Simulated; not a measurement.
How the Voigt–Reuss–Hill shear modulus of zinc-blende CuCl moves with the method

No measured value is used here.

```tsv
level (code)	value (GPa)	cell (Å³/atom)
LDA	12.4	17.65
PBE	11.0	19.94
PBEsol	11.0	18.51
B3LYP (VWN-RPA form)	12.2	21.33
HSE06	11.3	20.21
```

Each level is taken at its own relaxed cell. K meshes differ between the levels. The program's density-functional and Hartree–Fock values are scalar-relativistic unless marked +SOC, with PAW data made under PBE.

The program is a code for electronic structure.
